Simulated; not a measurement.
Input for the program: R-PBE0/def2-TZVPPD on C3H4 (SMILES C=C=C) with ghost functions, monomers drawn apart or pushed together. Files ending in .json are basis or fitting sets from the Basis Set Exchange.

Input:
```yaml
crystal:
  periodic: [false, false, false]
  atoms:
    - {symbol: C, position_ang: [-1.22466335, -0.29423074, 2.82328559]}
    - {symbol: C, position_ang: [0.03218848, -0.02962041, 3.02008803]}
    - {symbol: C, position_ang: [1.29333423, 0.23848142, 3.19883491]}
    - {symbol: H, position_ang: [-1.88090724, -0.55304280, 3.64611073]}
    - {symbol: H, position_ang: [-1.64973207, -0.25912711, 1.82633446]}
    - {symbol: H, position_ang: [1.63134374, 1.24893970, 3.39895220]}
    - {symbol: H, position_ang: [2.04569496, -0.54133838, 3.16488188]}
basis:
  gaussian:
    orbitals: def2-TZVPPD.json
    ghost_atoms:
      - {symbol: S, position_ang: [0.17902421, 0.15321057, -0.49990647]}
      - {symbol: H, position_ang: [0.31789063, -1.17979088, -0.42046149]}
      - {symbol: H, position_ang: [0.66804189, 0.33445388, 0.73996336]}
hamiltonian:
  xc: {name: PBE0}
scf: {lower_state_search: off}
```

The log:

```
WARN dft: RAYON_NUM_THREADS=1 ignored (pool sized by the plan → 1); use --threads N
Functional definition: PBE0
these checks for a lower state are left out or cut short: stability, starts, cluster_reference, orbital_swaps, neighbouring_geometries, increment
integrals: 0.18 GiB planned
1177 factors; their error is unknown
mean field: 1.51 GiB planned
mean field evaluation 1: about -3165.8956 eV, gradient 4.8e1 eV
mean field evaluation 2: about -3166.1292 eV, gradient 4.6e1 eV
mean field evaluation 4: about -3171.4952 eV, gradient 3.7e0 eV
mean field evaluation 8: about -3171.5215 eV, gradient 5.0e-2 eV
mean field evaluation 16: about -3171.5215 eV, gradient 1.2e-6 eV
mean field -3171.52147350 eV, -116.5512644166 hartree, gradient 1.2e-6 eV, S^2 0.000000; 0 other end points of the search recorded, 0 dependent functions left out
reference -3171.52150541 eV, -116.5512655894 hartree; 11, 11 occupied and 253, 253 virtual orbitals, 1177 factors
Total energy: -3171.52150541 eV, -116.5512655894 hartree
Checks for a lower state left out: stability, starts, cluster_reference, orbital_swaps, neighbouring_geometries, increment
```

Self-consistency was reached.

Cost: roughly 2.6 core-seconds.
